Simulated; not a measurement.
Input for the program: R-CCSD(T)/aug-cc-pVTZ on NH3 (SMILES N) with ghost functions, monomers drawn apart or pushed together.

Input:
```yaml
crystal:
  periodic: [false, false, false]
  atoms:
    - {symbol: N, position_ang: [-0.06758768, 0.09044289, 4.36086710]}
    - {symbol: H, position_ang: [-0.89013548, -0.49977092, 4.30394042]}
    - {symbol: H, position_ang: [0.63205746, -0.41108744, 4.89583667]}
    - {symbol: H, position_ang: [-0.32069377, 0.91755230, 4.88913508]}
basis:
  gaussian:
    orbitals: aug-cc-pVTZ
    ghost_atoms:
      - {symbol: N, position_ang: [-0.20289106, -0.03619853, 0.25073189]}
      - {symbol: H, position_ang: [0.01978596, 0.13166488, 1.23082627]}
      - {symbol: H, position_ang: [0.61315511, -0.45501647, -0.18129993]}
      - {symbol: H, position_ang: [-0.33970917, 0.86601874, -0.19108999]}
magnetization: {spin_polarized: false}
correlation: {method: ccsd_t, electrons: outside_noble_gas}
scf: {lower_state_search: off}
```

Q: What total energy does the run end on?

A: -56.4806 hartree (reference determinant -56.2203, T1 diagnostic 0.008).

Q: How many basis functions does it have, and what does it roughly cost on one machine?

A: 230 functions; about 24 core-seconds (a rough figure).
